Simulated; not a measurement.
Job for the program: R-revPBE/def2-TZVPPD on CH4 (SMILES C). Files ending in .json are basis or fitting sets from the Basis Set Exchange.

Input:
```yaml
crystal:
  periodic: [false, false, false]
  atoms:
    - {symbol: C, position_ang: [0.02095984, -0.15893327, 0.04741754]}
    - {symbol: H, position_ang: [-0.12485718, 0.64920731, 0.76244845]}
    - {symbol: H, position_ang: [-0.36763534, -1.08751784, 0.46417311]}
    - {symbol: H, position_ang: [-0.50721132, 0.07055819, -0.87726647]}
    - {symbol: H, position_ang: [1.08409483, -0.27439189, -0.16105996]}
basis:
  gaussian:
    orbitals: def2-TZVPPD.json
hamiltonian:
  xc: {name: revPBE}
scf: {lower_state_search: off}
```

The head of its log:

```
WARN dft: RAYON_NUM_THREADS=1 ignored (pool sized by the plan → 1); use --threads N
Functional definition: revPBE
these checks for a lower state are left out or cut short: stability, starts, cluster_reference, orbital_swaps, neighbouring_geometries, increment
integrals: 0.01 GiB planned
410 factors; their error is unknown
mean field: 0.20 GiB planned
mean field evaluation 1: about -1095.5288 eV, gradient 5.6e1 eV
mean field evaluation 2: about -1087.8530 eV, gradient 7.1e1 eV
```

Task: Predict the final total energy.

Result: -40.5190 hartree.
